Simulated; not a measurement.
The gradient vanishes at this geometry of methylamine (point group Cs).

```xyz
7

C     -0.5610     0.0832    -0.0345
N      0.8656    -0.0663    -0.2665
H     -1.1062    -0.6221    -0.6657
H     -0.8733     1.0861    -0.3343
H     -0.8884    -0.0735     1.0037
H      1.1738    -0.9938    -0.0046
H      1.3893     0.5864     0.3022
```
Charge 0, spin multiplicity 1.

Task: Is this stationary point a minimum or a saddle point for PBE0-D3(BJ)/def2-TZVP, restricted? Give the evidence from the Hessian.

Result: Minimum. Vibrational wavenumbers (cm⁻¹): 306, 833, 975, 1090, 1169, 1347, 1452, 1490, 1512, 1664, 2987, 3081, 3120, 3533, 3613. The finite-difference Hessian keeps the D3 coordination weights fixed.
